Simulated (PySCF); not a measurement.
# SiH2Cl2 (dichlorosilane (DCS)) at 4 levels

Wanted: a comparison of 4 runs (CCSD(T)/pc-0, CCSD(T)/pc-1, CCSD(T)/aug-pc-1, CCSD(T)/pc-2) of SiH2Cl2 (dichlorosilane (DCS)). Input form: a Python script.

The calculation is run with PySCF 2.14.0.

## (1) Starting point

SiH2Cl2 has 5 atoms, charge 0, and is taken as a singlet. As SMILES, `Cl[SiH2]Cl`. The shape is that of a PBE0-D4/def2-TZVP optimisation.

Bond lengths: Cl1–Si2 2.040 Å, Si2–Cl3 2.040 Å, Si2–H4 1.476 Å, Si2–H5 1.476 Å. Angles: Cl1–Si2–Cl3 110.1°, Cl1–Si2–H4 108.5°, Cl1–Si2–H5 108.5°, Cl3–Si2–H4 108.5°, Cl3–Si2–H5 108.5°, H4–Si2–H5 112.7°.

## (2) A single-point energy at CCSD(T)/pc-0 (run 1)

start.xyz

```xyz
5
Cl2H2Si
Cl    -1.036100    -0.393400     1.609300
Si     0.136800    -0.071700    -0.028900
Cl    -0.799200     1.196800    -1.324000
H      0.352000    -1.362200    -0.711200
H      1.396500     0.556600     0.413400
```

input.py

```python
from pyscf import gto, cc

system = gto.M(
    atom='start.xyz',
    verbose=3,
    charge=0,
    max_memory=1860,
    basis='pc-0',
)

mf = system.RHF()
mf.conv_tol = 1e-10
mf.kernel()
if not mf.converged:
    mf = mf.newton().run(mf.mo_coeff, mf.mo_occ)

mycc = cc.CCSD(mf, frozen=15)
mycc.kernel()
e_t = mycc.ccsd_t()
etot = mycc.e_tot + e_t
print('E = %.10f Eh' % etot)
```

Launch:

```
$ OMP_NUM_THREADS=1 python input.py
```

The log of the run:

```text
converged SCF energy = -1208.53614829112
E(CCSD) = -1208.672869694741  E_corr = -0.1367214036190629
CCSD(T) correction = -0.00226706707968993
E = -1208.6751367618 Eh
```

Run time: 1.2 s. Hardware: 1 thread of Arm Neoverse V1, shared host; peak memory 0.13 GiB.

## (3) The energy at CCSD(T)/pc-1 (run 2)

job.py

```python
from pyscf import gto, cc

mol = gto.M(
    atom=[
    ('Cl', (-1.036100, -0.393400, 1.609300)),
    ('Si', (0.136800, -0.071700, -0.028900)),
    ('Cl', (-0.799200, 1.196800, -1.324000)),
    ('H', (0.352000, -1.362200, -0.711200)),
    ('H', (1.396500, 0.556600, 0.413400)),
],
    verbose=3,
    max_memory=1860,
    basis='pc-1',
    spin=0,
)

calc0 = mol.RHF()
calc0.conv_tol = 1e-10
calc0.kernel()
if not calc0.converged:
    calc0 = calc0.newton().run(calc0.mo_coeff, calc0.mo_occ)

mycc = cc.CCSD(calc0, frozen=15)
mycc.kernel()
e_t = mycc.ccsd_t()
etot = mycc.e_tot + e_t
print('E = %.10f Eh' % etot)
```

Launch:

```
$ OMP_NUM_THREADS=1 python job.py
```

The log of the run:

```text
converged SCF energy = -1209.15915181638
E(CCSD) = -1209.557074917635  E_corr = -0.3979231012519758
CCSD(T) correction = -0.00808603479965009
E = -1209.5651609524 Eh
```

It took 4.5 s on 1 thread of Arm Neoverse V1, shared host; peak memory 0.18 GiB.

## (4) A single-point energy at CCSD(T)/aug-pc-1 (run 3)

input.xyz

```xyz
5

Cl    -1.036100    -0.393400     1.609300
Si     0.136800    -0.071700    -0.028900
Cl    -0.799200     1.196800    -1.324000
H      0.352000    -1.362200    -0.711200
H      1.396500     0.556600     0.413400
```

input.py

```python
# Cl[SiH2]Cl
from pyscf import gto, scf, cc

mol = gto.M(
    atom='input.xyz',
    max_memory=1860,
    basis='aug-pc-1',
    spin=0,
    verbose=3,
)

calc0 = scf.RHF(mol)
calc0.conv_tol = 1e-10
calc0.kernel()
if not calc0.converged:
    calc0 = calc0.newton().run(calc0.mo_coeff, calc0.mo_occ)

mycc = cc.CCSD(calc0, frozen=15)
mycc.kernel()
e_t = mycc.ccsd_t()
e_tot = mycc.e_tot + e_t
print('Final energy', e_tot)
```

Launch:

```
$ OMP_NUM_THREADS=1 python input.py
```

The log of the run:

```text
converged SCF energy = -1209.17123174324
E(CCSD) = -1209.592629793102  E_corr = -0.4213980498593461
CCSD(T) correction = -0.0109986677086614
Final energy -1209.6036284608108
```

It took 34 s on 1 thread of Arm Neoverse V1, shared host; peak memory 0.52 GiB.

## (5) The energy at CCSD(T)/pc-2 (run 4)

calc.py

```python
# Cl[SiH2]Cl
from pyscf import gto, cc

molecule = gto.Mole()
molecule.atom = [
    ('Cl', (-1.036100, -0.393400, 1.609300)),
    ('Si', (0.136800, -0.071700, -0.028900)),
    ('Cl', (-0.799200, 1.196800, -1.324000)),
    ('H', (0.352000, -1.362200, -0.711200)),
    ('H', (1.396500, 0.556600, 0.413400)),
]
molecule.verbose = 4
molecule.max_memory = 1860
molecule.charge = 0
molecule.basis = 'pc-2'
molecule.build()

calc0 = molecule.RHF()
calc0.conv_tol = 1e-10
calc0.kernel()
if not calc0.converged:
    calc0 = calc0.newton().run(calc0.mo_coeff, calc0.mo_occ)

mycc = cc.CCSD(calc0, frozen=15)
mycc.kernel()
e_t = mycc.ccsd_t()
e_final = mycc.e_tot + e_t
print(f'total energy: {e_final:.8f} hartree')
```

Launch:

```
$ OMP_NUM_THREADS=1 python calc.py
```

The log of the run:

```text
PySCF version 2.14.0

[... 59 lines left out ...]
converged SCF energy = -1209.23999522106
[... 12 lines left out ...]
Init t2, MP2 energy = -1209.71270762554  E_corr(MP2) -0.472712404480814
[... 11 lines left out ...]
CCSD converged
[... 2 lines left out ...]
total energy: -1209.77791088 hartree
```

It took 2.5 min on 1 thread of Arm Neoverse V1, shared host; peak memory 1.8 GiB.

## (6) All runs side by side

| run | level | energy (Eh) | dipole moment (D) of the reference | HOMO energy (eV) | LUMO energy (eV) | wall time |
| --- | --- | --- | --- | --- | --- | --- |
| 1 | CCSD(T)/pc-0 | -1208.675137 | 2.88 | -12.51 | 3.61 | 1.2 s |
| 2 | CCSD(T)/pc-1 | -1209.565161 | 1.83 | -12.54 | 3.40 | 4.5 s |
| 3 | CCSD(T)/aug-pc-1 | -1209.603628 | 1.42 | -12.41 | 0.92 | 34 s |
| 4 | CCSD(T)/pc-2 | -1209.777911 | 1.56 | -12.46 | 3.02 | 2.5 min |

Convergence of the total energy of singlet SiH2Cl2 with the basis set, against the last point:

| basis set | from the last (mEh) | wall time |
| --- | --- | --- |
| pc-0 | +1102.774 | 1.2 s |
| pc-1 | +212.750 | 4.5 s |
| aug-pc-1 | +174.282 | 34 s |
| pc-2 | +0.000 | 2.5 min |

Convergence of the dipole moment (Hartree–Fock density) of singlet SiH2Cl2 with the basis set, against the last point:

| basis set | from the last (D) | wall time |
| --- | --- | --- |
| pc-0 | +1.3164 | 1.2 s |
| pc-1 | +0.2697 | 4.5 s |
| aug-pc-1 | -0.1456 | 34 s |
| pc-2 | +0.0000 | 2.5 min |

## (7) Results

```
                                           quantity           value
                                run 4: total energy  -1209.77791 Eh
        run 4: dipole moment (Hartree–Fock density)          1.56 D
         run 4: HOMO energy (Hartree–Fock orbitals)       -12.46 eV
         run 4: LUMO energy (Hartree–Fock orbitals)         3.02 eV
       run 4: HOMO–LUMO gap (Hartree–Fock orbitals)        15.48 eV
run 4: correlation energy (15 core orbitals frozen)      -537.9 mEh
                              run 4: (T) correction      -18.60 mEh
                               run 4: T1 diagnostic           0.008
```

In words: Over the runs the total energy spans 30.008 eV. All runs together took 3.1 min, the longest 2.5 min.
